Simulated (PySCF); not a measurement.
Isomers of C4H6O2. Method: TDDFT CAM-B3LYP/def2-SVPD, vertical, gas phase, core orbitals frozen in the response in PySCF 2.14.0, density-fitted response routines. Geometries: GFN2-xTB; one conformer of each isolated species. Triplets are in the Tamm–Dancoff approximation.

A. `C=CCC(=O)O`
B. `CCC(=O)C=O`
C. `[C@@H]1(C)OC(C1)=O`
D. `C=CC(=O)OC`

Lowest singlet levels (six at most, fewer where fewer were computed) with oscillator strengths:

1. 5.82 eV (f 0.009); 7.20 eV (f 0.207); 7.42 eV (f 0.042); 7.76 eV (f 0.093); 7.86 eV (f 0.109); 8.19 eV (f 0.006); T1 4.46 eV
2. 5.12 eV (f 0.000); 6.53 eV (f 0.327); 7.07 eV (f 0.151); 7.58 eV (f 0.001); 8.08 eV (f 0.042); 8.10 eV (f 0.044); T1 3.91 eV
3. 5.97 eV (f 0.000); 7.93 eV (f 0.036); 8.14 eV (f 0.118); 8.48 eV (f 0.012); 8.65 eV (f 0.001); 8.74 eV (f 0.007); T1 5.47 eV
4. 2.81 eV (f 0.000); 4.53 eV (f 0.000); 6.71 eV (f 0.000); 7.04 eV (f 0.042); 7.20 eV (f 0.000); 7.24 eV (f 0.018); T1 2.26 eV

**Question.** Which spectrum belongs to which structure?

**Answer.** 1 = A, 2 = D, 3 = C, 4 = B.
- A: S1 at 5.82 eV, HOMO-1→LUMO (36%), HOMO→LUMO (31%), HOMO-1→LUMO+2 (15%); Löwdin shares by element: HOMO carbon 67% or more, oxygen 14% or more (atoms not listed hold the other 18%); LUMO carbon 54% or more, oxygen 15% or more (atoms not listed hold the other 31%); HOMO -9.14 and LUMO 0.73 eV.
- B: S1 at 2.81 eV, HOMO→LUMO (97%); Löwdin shares by element: HOMO oxygen 58%, carbon 25% or more (atoms not listed hold the other 17%); LUMO oxygen 47%, carbon 45% or more; HOMO -9.03 and LUMO -1.64 eV; point group Cs, 4 of its 6 listed states under f = 0.0005.
- C: S1 at 5.97 eV, HOMO→LUMO+1 (89%); S1 has the pattern of n→π* at C=O; HOMO -9.67 and LUMO 1.06 eV.
- D: S1 at 5.12 eV, HOMO→LUMO (87%); Löwdin shares by element: HOMO (one of a set within 0.03 eV) oxygen 73%, carbon 18% or more; LUMO carbon 67% or more, oxygen 13% or more (atoms not listed hold the other 20%); HOMO -9.69 and LUMO -0.29 eV; point group Cs, 1 of its 6 listed states under f = 0.0005.

Time and hardware: 4 timed runs behind this (TDDFT CAM-B3LYP/def2-SVPD; inputs of 12 atoms) needed 23 to 41 s of wall time each, on one thread (processor not recorded).
